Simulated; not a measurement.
Compare A (`CC1(F)C=C1`) with its isomer B (`C#CCCF`).

Gas-phase electronic energies from the program, PBE0-D4/def2-TZVP geometries. CCSD(T)/CBS is the MP2 limit (def2-TZVPP, def2-QZVPP) plus CCSD(T) − MP2 in def2-TZVPP, frozen cores. DFT in def2-TZVPP. B3LYP here is the variant with VWN-RPA as its local correlation; programs differ in this. One conformer a species, not always the lowest.

Task: Which isomer does CCSD(T)/CBS put lower? Give the gap. (Best estimate.)

Result: the program gave: B, by 42.5 kJ/mol.

Task: Give E(B) − E(A) in kJ/mol with CCSD(T)/def2-TZVPP, LDA (SPW92), CCSD(T)/def2-SVP, BLYP-D4, HF/def2-TZVPP, B3LYP-D4, B3LYP. (Best estimate.)

Result: the program gave: CCSD(T)/def2-TZVPP -45.1, LDA (SPW92) -3.4, CCSD(T)/def2-SVP -35.9, BLYP-D4 -42.9, HF/def2-TZVPP -61.4, B3LYP-D4 -40.7, B3LYP -42.4. None reverses the order clearly.

Task: Does the order hold for the free energy at 298.15 K (harmonic terms from PBE0-D4)? (Estimate.)

Result: the program gave: Yes: G(B) − G(A) = -41.9 kJ/mol, for one conformer each.

Largest T1 diagnostic: 0.011.

In def2-TZVPP, CCSD(T) changes the Hartree–Fock value by +16.3 kJ/mol (the triples alone add +2.2 kJ/mol) and MP2 changes it by +18.0 kJ/mol. Leaving LDA and LC-ωPBE aside and taking each functional with its dispersion term where it has one, the values, not all of them listed here, spread over 27.5 kJ/mol, from B2PLYP to PBE-D4. LDA lies +16.2 kJ/mol from PBE without D4.

Wall times of runs on species here (10 atoms): BLYP-D4/def2-TZVPP single point (2 runs), 1.8 to 2.9 s each; PBE0-D4/def2-TZVPP single point (2 runs), 2.1 to 4 s each; PBE0-D4/def2-TZVP relaxation (2 runs), 22 to 30 s each; PBE0-D4/def2-TZVP vibrational analysis (2 runs), 1.8 to 3.4 min each. They ran on 2 to 4 threads of Arm Neoverse V1 (where recorded). Some hosts were shared, and the program was a development build.
